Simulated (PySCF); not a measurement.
# doublet CS2: an attempt with PySCF

Aim: the energy of CS2.

The calculation is run with PySCF 2.14.0.

### Step 1. The molecule

CS2 has 3 atoms, charge 0, and is taken as a doublet. As SMILES of the parent species, `S=C=S`. The shape is built from the SMILES string. That shape belongs to the parent species and isn't relaxed for this state.

Angles: S1–C2–S3 180.0°.

### Step 2. The input as written

Contents of calc.py:

```python
# S=C=S
from pyscf import gto, scf, mp, solvent
from rdkit import Chem
from rdkit.Chem import AllChem

rd = Chem.AddHs(Chem.MolFromSmiles('S=C=S'))
AllChem.EmbedMolecule(rd, randomSeed=523)
if AllChem.MMFFOptimizeMolecule(rd) < 0:
    AllChem.UFFOptimizeMolecule(rd)
xyz = rd.GetConformer().GetPositions()
geom = [(a.GetSymbol(), tuple(x)) for a, x in zip(rd.GetAtoms(), xyz)]
for s, x in geom:
    print('%-2s %12.6f %12.6f %12.6f' % (s, *x))

mol = gto.M(
    atom=geom,
    max_memory=1860,
    basis='6-31g*',
    spin=1,
    verbose=4,
)

mf = scf.RHF(mol)
mf = mf.sfx2c1e()
mf = mf.density_fit(auxbasis='cc-pvdz-jkfit')
mf = mf.PCM()
mf.with_solvent.method = 'C-PCM'
mf.with_solvent.eps = 35.688  # acetonitrile
mf.kernel()

pt = mp.MP2(mf, frozen=11).run()
energy = pt.e_tot
print('E = %.10f Eh' % energy)
```

The run is started by

```console
OMP_NUM_THREADS=1 python calc.py
```

The log of the run:

```text
S     -1.794537     0.375507    -0.000000
C     -0.000000     0.492479    -0.000000
S      1.794537     0.609452     0.000000
RuntimeError: Electron number 38 and spin 1 are not consistent
Note mol.spin = 2S = Nalpha - Nbeta, not 2S+1
```

Run time: 0.72 s. Hardware: 1 thread of Arm Neoverse V1, shared host; peak memory 0.15 GiB.

### Step 3. What went wrong

The program refused the input.

The log says `RuntimeError: Electron number 38 and spin 1 are not consistent`. What is wrong: the electron count doesn't fit the spin or reference typed: an even count needs an odd multiplicity, an odd count an even one. To mend it: multiplicity 1 in place of 2.
